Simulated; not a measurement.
We consider cuprite Ag2O, described by r²SCAN (PAW).

Settings: plane-wave cutoff 560 eV, 8×8×8 k mesh, Fermi–Dirac smearing 0.01 eV, no spin polarisation, scalar-relativistic PAW data made under PBE.

On both sides of the equilibrium volume: at 17.580 Å³/atom the pressure is 1.75 GPa and the direct gap at Γ 0.270 eV; at 18.298 Å³/atom they are -1.57 GPa and 0.213 eV. The fitted bulk modulus is 82.7 GPa.

Problem. Work out the volume deformation potential of this gap and its pressure coefficient, in two ways.

Solution. a_V = dE_g/d ln V = (0.213 − 0.270)/ln(18.298/17.580) = -1.42 eV. Since dP = −B d ln V, dE_g/dP = −a_V/B = 17 meV/GPa. Straight from the pressures: (0.270 − 0.213)/(1.75 − (-1.57)) = 17 meV/GPa. At this level and over this range the gap at Γ widens under pressure.

Spin–orbit coupling is not included.
